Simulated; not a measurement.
Cl, charge -1, quintet (a higher spin typed on purpose: for a closed-shell molecule this is an excited state) (a gas-phase anion, which may not be bound at this level).

Here is a job for the program.
Input:
```yaml
crystal:
  periodic: [false, false, false]
  atoms:
    - {symbol: Cl, position_ang: [0.00000000, 0.00000000, 0.00000000]}
basis:
  gaussian:
    orbitals: def2-TZVP
hamiltonian:
  xc: hf
total_charge: -1
magnetization: {spin_polarized: false, initial_magnetization: 4}
```

### Question
What does this run give for the <S^2>, number of basis functions, total energy?

### Answer

| Quantity | Result |
|---|---|
| <S^2> | 6.000 |
| number of basis functions | 37 |
| total energy | -458.507581 Ha |

A gas-phase anion may not be bound at this level; its values then depend on the basis.
